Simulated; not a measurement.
**Molecular dynamics of C$_{2}$H$_{10}$NS, charge +1**

Input file:

```yaml
crystal:
  periodic: [false, false, false]
  atoms:
    - { symbol: "N", position_ang: [-0.096279, 0.662466, -1.933045] }
    - { symbol: H, position_ang: [0.152008, 1.030398, -2.912565] }
    - { symbol: H, position_ang: [0.706374, 0.641744, -1.011453] }
    - { symbol: H, position_ang: [-0.674158, -0.223762, -2.040103] }
    - { symbol: H, position_ang: [-0.702318, 1.464591, -1.623366] }
    - { symbol: C, position_ang: [0.19602, -1.132062, 0.835395] }
    - { symbol: S, position_ang: [1.343573, 0.307967, 0.685861] }
    - { symbol: C, position_ang: [0.385274, 1.697994, 1.505477] }
    - { symbol: H, position_ang: [0.266103, -1.654445, 1.850286] }
    - { symbol: H, position_ang: [0.497388, -1.962445, 0.070464] }
    - { symbol: H, position_ang: [-0.752907, -0.772773, 0.480489] }
    - { symbol: H, position_ang: [0.367826, 1.473455, 2.607126] }
    - { symbol: H, position_ang: [1.022043, 2.544157, 1.230235] }
    - { symbol: H, position_ang: [-0.659072, 1.841492, 1.220456] }
total_charge: 1
basis:
  gaussian: { orbitals: STO-3G }
hamiltonian:
  xc: r2scan
md:
  timestep: 0.5
  n_steps: 318
  ensemble: nvt_langevin
  temperature: 1000.0
  initial_velocities: maxwell_boltzmann
  seed: 948452
  friction: 0.02
```

Launched with:

```bash
$ dft run input.yaml --threads 1 --pin off --max-ram 2048MiB --backend cpu --events-out ev --progress --plain --runs-dir out
```

It goes on from the last frame of an earlier run, with new velocities.

Output, in part (one step line in 4, the closing report, with atoms numbered from 0):

```
md step     0: t =     0.00 fs  T =   928.6 K  F+E_penalty+E_count = -14389.71113733 eV  E_kin = 1.680380 eV  (21 SCF iters)
md step     4: t =     2.00 fs  T =   598.2 K  F+E_penalty+E_count = -14389.14323424 eV  E_kin = 1.082507 eV  (25 SCF iters)
md step     8: t =     4.00 fs  T =   584.7 K  F+E_penalty+E_count = -14389.10687123 eV  E_kin = 1.058043 eV  (26 SCF iters)
md step    12: t =     6.00 fs  T =   711.4 K  F+E_penalty+E_count = -14389.32311611 eV  E_kin = 1.287338 eV  (27 SCF iters)
md step    16: t =     8.00 fs  T =   860.0 K  F+E_penalty+E_count = -14389.57315238 eV  E_kin = 1.556315 eV  (23 SCF iters)
md step    20: t =    10.00 fs  T =   844.8 K  F+E_penalty+E_count = -14389.45961567 eV  E_kin = 1.528846 eV  (25 SCF iters)
md step    24: t =    12.00 fs  T =   650.8 K  F+E_penalty+E_count = -14389.12575884 eV  E_kin = 1.177676 eV  (26 SCF iters)
md step    28: t =    14.00 fs  T =   745.2 K  F+E_penalty+E_count = -14389.42424547 eV  E_kin = 1.348541 eV  (25 SCF iters)
md step    32: t =    16.00 fs  T =   692.0 K  F+E_penalty+E_count = -14389.25549545 eV  E_kin = 1.252335 eV  (25 SCF iters)
md step    36: t =    18.00 fs  T =  1002.8 K  F+E_penalty+E_count = -14389.61585910 eV  E_kin = 1.814674 eV  (25 SCF iters)
md step    40: t =    20.00 fs  T =   674.3 K  F+E_penalty+E_count = -14389.17872097 eV  E_kin = 1.220156 eV  (24 SCF iters)
md step    44: t =    22.00 fs  T =   800.6 K  F+E_penalty+E_count = -14389.36345971 eV  E_kin = 1.448859 eV  (25 SCF iters)
md step    48: t =    24.00 fs  T =   874.8 K  F+E_penalty+E_count = -14389.44669400 eV  E_kin = 1.582989 eV  (25 SCF iters)
md step    52: t =    26.00 fs  T =   717.7 K  F+E_penalty+E_count = -14389.34315117 eV  E_kin = 1.298707 eV  (25 SCF iters)
md step    56: t =    28.00 fs  T =   691.7 K  F+E_penalty+E_count = -14389.24324919 eV  E_kin = 1.251651 eV  (26 SCF iters)
md step    60: t =    30.00 fs  T =   538.0 K  F+E_penalty+E_count = -14388.82245514 eV  E_kin = 0.973603 eV  (26 SCF iters)
md step    64: t =    32.00 fs  T =   833.5 K  F+E_penalty+E_count = -14389.18774489 eV  E_kin = 1.508377 eV  (25 SCF iters)
md step    68: t =    34.00 fs  T =   810.8 K  F+E_penalty+E_count = -14389.05551374 eV  E_kin = 1.467299 eV  (27 SCF iters)
md step    72: t =    36.00 fs  T =   876.7 K  F+E_penalty+E_count = -14389.16751900 eV  E_kin = 1.586492 eV  (22 SCF iters)
md step    76: t =    38.00 fs  T =   819.3 K  F+E_penalty+E_count = -14389.11129386 eV  E_kin = 1.482709 eV  (24 SCF iters)
md step    80: t =    40.00 fs  T =  1056.0 K  F+E_penalty+E_count = -14389.36447870 eV  E_kin = 1.910916 eV  (25 SCF iters)
md step    84: t =    42.00 fs  T =   965.6 K  F+E_penalty+E_count = -14389.29019492 eV  E_kin = 1.747427 eV  (25 SCF iters)
md step    88: t =    44.00 fs  T =   820.2 K  F+E_penalty+E_count = -14388.92246672 eV  E_kin = 1.484285 eV  (25 SCF iters)
md step    92: t =    46.00 fs  T =   925.4 K  F+E_penalty+E_count = -14389.20783216 eV  E_kin = 1.674708 eV  (25 SCF iters)
md step    96: t =    48.00 fs  T =   993.2 K  F+E_penalty+E_count = -14389.00636652 eV  E_kin = 1.797357 eV  (25 SCF iters)
md step   100: t =    50.00 fs  T =  1181.1 K  F+E_penalty+E_count = -14389.44686740 eV  E_kin = 2.137432 eV  (25 SCF iters)
md step   104: t =    52.00 fs  T =  1067.2 K  F+E_penalty+E_count = -14389.39493691 eV  E_kin = 1.931265 eV  (25 SCF iters)
md step   108: t =    54.00 fs  T =   825.4 K  F+E_penalty+E_count = -14388.96712049 eV  E_kin = 1.493763 eV  (25 SCF iters)
md step   112: t =    56.00 fs  T =   647.2 K  F+E_penalty+E_count = -14388.69902102 eV  E_kin = 1.171136 eV  (25 SCF iters)
md step   116: t =    58.00 fs  T =   838.9 K  F+E_penalty+E_count = -14388.99987035 eV  E_kin = 1.518112 eV  (25 SCF iters)
md step   120: t =    60.00 fs  T =  1194.4 K  F+E_penalty+E_count = -14389.51195299 eV  E_kin = 2.161450 eV  (25 SCF iters)
md step   124: t =    62.00 fs  T =  1066.6 K  F+E_penalty+E_count = -14389.56812803 eV  E_kin = 1.930073 eV  (26 SCF iters)
md step   128: t =    64.00 fs  T =   879.9 K  F+E_penalty+E_count = -14389.09220955 eV  E_kin = 1.592310 eV  (26 SCF iters)
md step   132: t =    66.00 fs  T =   840.4 K  F+E_penalty+E_count = -14388.89300606 eV  E_kin = 1.520896 eV  (27 SCF iters)
md step   136: t =    68.00 fs  T =   918.9 K  F+E_penalty+E_count = -14388.87553220 eV  E_kin = 1.662881 eV  (27 SCF iters)
md step   140: t =    70.00 fs  T =  1329.4 K  F+E_penalty+E_count = -14389.45994217 eV  E_kin = 2.405777 eV  (26 SCF iters)
md step   144: t =    72.00 fs  T =  1220.2 K  F+E_penalty+E_count = -14389.21272846 eV  E_kin = 2.208132 eV  (23 SCF iters)
md step   148: t =    74.00 fs  T =   884.5 K  F+E_penalty+E_count = -14388.69458331 eV  E_kin = 1.600569 eV  (25 SCF iters)
md step   152: t =    76.00 fs  T =   935.6 K  F+E_penalty+E_count = -14388.53629460 eV  E_kin = 1.693029 eV  (24 SCF iters)
md step   156: t =    78.00 fs  T =  1019.2 K  F+E_penalty+E_count = -14388.58576238 eV  E_kin = 1.844315 eV  (25 SCF iters)
md step   160: t =    80.00 fs  T =  1346.5 K  F+E_penalty+E_count = -14389.15796914 eV  E_kin = 2.436698 eV  (25 SCF iters)
md step   164: t =    82.00 fs  T =  1024.0 K  F+E_penalty+E_count = -14388.65767957 eV  E_kin = 1.853018 eV  (25 SCF iters)
md step   168: t =    84.00 fs  T =   803.1 K  F+E_penalty+E_count = -14388.57291784 eV  E_kin = 1.453278 eV  (25 SCF iters)
md step   172: t =    86.00 fs  T =  1110.4 K  F+E_penalty+E_count = -14388.98761761 eV  E_kin = 2.009387 eV  (25 SCF iters)
md step   176: t =    88.00 fs  T =  1289.2 K  F+E_penalty+E_count = -14389.34934834 eV  E_kin = 2.332921 eV  (24 SCF iters)
md step   180: t =    90.00 fs  T =  1185.3 K  F+E_penalty+E_count = -14389.39006914 eV  E_kin = 2.145023 eV  (23 SCF iters)
md step   184: t =    92.00 fs  T =   822.9 K  F+E_penalty+E_count = -14388.73136204 eV  E_kin = 1.489180 eV  (24 SCF iters)
md step   188: t =    94.00 fs  T =   780.5 K  F+E_penalty+E_count = -14388.77493379 eV  E_kin = 1.412443 eV  (25 SCF iters)
md step   192: t =    96.00 fs  T =   967.0 K  F+E_penalty+E_count = -14389.11167223 eV  E_kin = 1.750000 eV  (25 SCF iters)
md step   196: t =    98.00 fs  T =  1179.5 K  F+E_penalty+E_count = -14389.32033795 eV  E_kin = 2.134396 eV  (25 SCF iters)
md step   200: t =   100.00 fs  T =  1193.8 K  F+E_penalty+E_count = -14389.43098917 eV  E_kin = 2.160406 eV  (25 SCF iters)
md step   204: t =   102.00 fs  T =   984.4 K  F+E_penalty+E_count = -14389.25753562 eV  E_kin = 1.781427 eV  (25 SCF iters)
md step   208: t =   104.00 fs  T =   834.9 K  F+E_penalty+E_count = -14389.06282394 eV  E_kin = 1.510798 eV  (25 SCF iters)
md step   212: t =   106.00 fs  T =  1097.1 K  F+E_penalty+E_count = -14389.43254299 eV  E_kin = 1.985281 eV  (25 SCF iters)
md step   216: t =   108.00 fs  T =  1007.6 K  F+E_penalty+E_count = -14389.14152695 eV  E_kin = 1.823453 eV  (24 SCF iters)
md step   220: t =   110.00 fs  T =   887.9 K  F+E_penalty+E_count = -14388.99073592 eV  E_kin = 1.606730 eV  (24 SCF iters)
md step   224: t =   112.00 fs  T =  1063.1 K  F+E_penalty+E_count = -14389.34008030 eV  E_kin = 1.923835 eV  (25 SCF iters)
md step   228: t =   114.00 fs  T =  1204.5 K  F+E_penalty+E_count = -14389.25442735 eV  E_kin = 2.179679 eV  (25 SCF iters)
md step   232: t =   116.00 fs  T =  1156.7 K  F+E_penalty+E_count = -14389.11400970 eV  E_kin = 2.093264 eV  (25 SCF iters)
md step   236: t =   118.00 fs  T =  1049.7 K  F+E_penalty+E_count = -14388.89304285 eV  E_kin = 1.899666 eV  (25 SCF iters)
md step   240: t =   120.00 fs  T =   893.6 K  F+E_penalty+E_count = -14388.59932187 eV  E_kin = 1.617004 eV  (26 SCF iters)
md step   244: t =   122.00 fs  T =  1131.3 K  F+E_penalty+E_count = -14388.85824056 eV  E_kin = 2.047229 eV  (28 SCF iters)
md step   248: t =   124.00 fs  T =  1053.0 K  F+E_penalty+E_count = -14388.95601037 eV  E_kin = 1.905592 eV  (25 SCF iters)
md step   252: t =   126.00 fs  T =  1127.9 K  F+E_penalty+E_count = -14389.14125633 eV  E_kin = 2.041159 eV  (22 SCF iters)
md step   256: t =   128.00 fs  T =  1227.5 K  F+E_penalty+E_count = -14389.29309029 eV  E_kin = 2.221249 eV  (25 SCF iters)
md step   260: t =   130.00 fs  T =   945.1 K  F+E_penalty+E_count = -14388.70524480 eV  E_kin = 1.710303 eV  (25 SCF iters)
md step   264: t =   132.00 fs  T =   977.4 K  F+E_penalty+E_count = -14388.64082668 eV  E_kin = 1.768686 eV  (26 SCF iters)
md step   268: t =   134.00 fs  T =  1277.7 K  F+E_penalty+E_count = -14388.82782391 eV  E_kin = 2.312219 eV  (26 SCF iters)
md step   272: t =   136.00 fs  T =  1307.9 K  F+E_penalty+E_count = -14388.83926845 eV  E_kin = 2.366777 eV  (28 SCF iters)
md step   276: t =   138.00 fs  T =  1374.1 K  F+E_penalty+E_count = -14389.05462350 eV  E_kin = 2.486567 eV  (27 SCF iters)
md step   280: t =   140.00 fs  T =  1176.8 K  F+E_penalty+E_count = -14388.66122724 eV  E_kin = 2.129573 eV  (27 SCF iters)
md step   284: t =   142.00 fs  T =  1197.7 K  F+E_penalty+E_count = -14388.95339451 eV  E_kin = 2.167462 eV  (24 SCF iters)
md step   288: t =   144.00 fs  T =  1049.9 K  F+E_penalty+E_count = -14388.51854989 eV  E_kin = 1.899901 eV  (25 SCF iters)
md step   292: t =   146.00 fs  T =  1247.3 K  F+E_penalty+E_count = -14388.89272158 eV  E_kin = 2.257156 eV  (25 SCF iters)
md step   296: t =   148.00 fs  T =  1255.4 K  F+E_penalty+E_count = -14388.85292870 eV  E_kin = 2.271855 eV  (24 SCF iters)
md step   300: t =   150.00 fs  T =  1068.9 K  F+E_penalty+E_count = -14388.69818868 eV  E_kin = 1.934410 eV  (25 SCF iters)
md step   304: t =   152.00 fs  T =   949.9 K  F+E_penalty+E_count = -14388.64629318 eV  E_kin = 1.718994 eV  (24 SCF iters)
md step   308: t =   154.00 fs  T =  1028.6 K  F+E_penalty+E_count = -14388.53312270 eV  E_kin = 1.861433 eV  (25 SCF iters)
md step   312: t =   156.00 fs  T =  1365.1 K  F+E_penalty+E_count = -14389.04985288 eV  E_kin = 2.470329 eV  (24 SCF iters)
md step   316: t =   158.00 fs  T =  1256.5 K  F+E_penalty+E_count = -14389.03823949 eV  E_kin = 2.273791 eV  (25 SCF iters)
md step   318: t =   159.00 fs  T =  1215.5 K  F+E_penalty+E_count = -14389.13231273 eV  E_kin = 2.199693 eV  (22 SCF iters)
Total energy: -14389.13231971 eV, -528.7908594451 hartree
Atom 0 at     0.129055     1.581111    -1.650896 Å, force    -4.296046    -0.930777     1.396642 eV/Å
Atom 1 at     0.067588     2.622449    -1.390834 Å, force     0.883778    -1.059373    -0.717391 eV/Å
Atom 2 at     0.625300     0.728950    -0.687374 Å, force    -0.081753     2.003392     0.037008 eV/Å
Atom 3 at     0.586690     1.384894    -2.526925 Å, force     1.482005     0.430962    -2.172126 eV/Å
Atom 4 at    -0.927534     1.341235    -1.881939 Å, force     2.024284     0.289552     0.610408 eV/Å
Atom 5 at     0.301385    -0.945247     1.251977 Å, force    -1.484559     3.273514     4.990314 eV/Å
Atom 6 at     1.124751     0.700489     0.808957 Å, force    -0.945372    -1.747766    -0.251701 eV/Å
Atom 7 at    -0.186199     1.895353     1.249653 Å, force     0.185732     3.594749    -0.423972 eV/Å
Atom 8 at     0.395314    -1.149265     2.403319 Å, force     0.178970     0.632415    -2.321774 eV/Å
Atom 9 at     0.875849    -1.639843     0.760163 Å, force     1.314239    -2.780081    -2.051320 eV/Å
Atom 10 at    -0.793450    -0.889109     1.088876 Å, force     0.505700    -0.332829    -0.787233 eV/Å
Atom 11 at     0.220888     2.379232     2.138556 Å, force    -0.588417    -0.156949     0.908830 eV/Å
Atom 12 at    -0.288408     2.828138     0.570372 Å, force     0.849151    -2.045849     0.402263 eV/Å
Atom 13 at    -1.230897     1.608846     1.371810 Å, force    -0.027712    -1.170961     0.380053 eV/Å
Dipole moment:    -0.356251     0.264402    -0.834566 e Å
```

The run went to its last step. A run of 0.16 ps of so small a system gives no equilibrium averages. Limits of this set-up: minimal basis, the dipole of an ion depends on the origin.

Joined: H3–S7 1.84 → 1.58 Å. It ends as C2H7S + H3N (total charge +1). Pairs count as bonded within 1.25 times the sum of covalent radii (0.12 Å more for H–H).

Last frame:

```xyz
14
Properties=species:S:1:pos:R:3
N 0.129 1.581 -1.651
H 0.068 2.622 -1.391
H 0.625 0.729 -0.687
H 0.587 1.385 -2.527
H -0.927 1.341 -1.882
C 0.301 -0.945 1.252
S 1.125 0.701 0.809
C -0.186 1.895 1.250
H 0.395 -1.149 2.403
H 0.876 -1.640 0.760
H -0.793 -0.889 1.089
H 0.221 2.379 2.139
H -0.288 2.828 0.570
H -1.231 1.609 1.372
```

Run time: 20 min on 1 thread of Arm Neoverse V1, on a shared host, peak memory 0.11 GiB.
